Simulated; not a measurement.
A calculation on chalcopyrite CdSnP₂ returned lattice constant a 5.933 Å, lattice parameter c 11.600 Å, equilibrium volume per atom 25.52 Å³/atom, bulk modulus 64.9 GPa, band gap 0.78 eV.

Task: Which level of theory produced these numbers?
A) PBE+SOC
B) PBEsol-D3(BJ)
C) r²SCAN
D) PBEsol

Result: C, r²SCAN

The others give: PBE+SOC 5.976 Å, 11.719 Å, 26.16 Å³/atom, 57.2 GPa, 0.25 eV; PBEsol-D3(BJ) 5.830 Å, 11.447 Å, 24.32 Å³/atom, 70.4 GPa, 0.49 eV; PBEsol 5.887 Å, 11.565 Å, 25.05 Å³/atom, 64.9 GPa, 0.35 eV.

Unless a cell is named, each level is at its own relaxed cell (PBE+SOC 26.17, PBEsol 25.05, PBEsol-D3(BJ) 24.32, r²SCAN 25.52 Å³/atom).

Levels without +SOC have no spin–orbit coupling; where heavier elements are present it shifts gaps, mostly down, and can invert bands. Density-functional gaps are differences of (generalised) Kohn–Sham levels.

Caveats: the relaxation could not lower the start's symmetry, so the cell can be a saddle point above a distorted one (PBE+SOC, PBEsol-D3(BJ), PBEsol, r²SCAN). The program's density-functional and Hartree–Fock values are scalar-relativistic unless marked +SOC, with PAW data made under PBE.
